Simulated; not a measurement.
Input (PBE-QIDH/def2-TZVPD):

Input:
```yaml
crystal:
  periodic: [false, false, false]
  atoms:
    - {symbol: B, position_ang: [0.58796144, 0.28727838, 0.11862470]}
    - {symbol: Cl, position_ang: [1.39300782, -0.91100787, -0.88783579]}
    - {symbol: Cl, position_ang: [-0.61998965, -0.34876974, 1.46410158]}
    - {symbol: Cl, position_ang: [-0.94594800, 1.17528397, -0.61115541]}
basis:
  gaussian:
    orbitals: def2-TZVPD
hamiltonian:
  xc: {name: PBE-QIDH}
magnetization: {spin_polarized: true, initial_magnetization: 2}
correlation: {electrons: outside_noble_gas}
```

Output:

```
WARN dft: RAYON_NUM_THREADS=1 ignored (pool sized by the plan → 1); use --threads N
Functional definition: PBE-QIDH
integrals: 0.29 GiB planned
1050 factors; integrals over basis functions are off by at most 7.6e-4 eV
mean field: 1.21 GiB planned
mean field evaluation 1: about -38215.9574 eV, gradient 9.5e0 eV
mean field evaluation 2: about -38216.1420 eV, gradient 9.6e0 eV
mean field evaluation 4: about -38217.1421 eV, gradient 2.2e0 eV
mean field evaluation 8: about -38217.2097 eV, gradient 3.7e-1 eV
mean field evaluation 16: about -38217.2125 eV, gradient 5.2e-3 eV
mean field evaluation 32: about -38217.2125 eV, gradient 1.9e-6 eV
mean field -38217.21248061 eV, -1404.4566541055 hartree, gradient 1.9e-6 eV, S^2 2.017908; 4 other end points of the search recorded, 0 dependent functions left out
16 core orbitals not correlated
reference -38217.21250198 eV, -1404.4566548907 hartree; 13, 11 occupied and 146, 148 virtual orbitals, 1050 factors
second order -19.88075644 eV of doubles, -0.00000000 eV of singles
Total energy: -38223.83942079 eV, -1404.7001896652 hartree
```
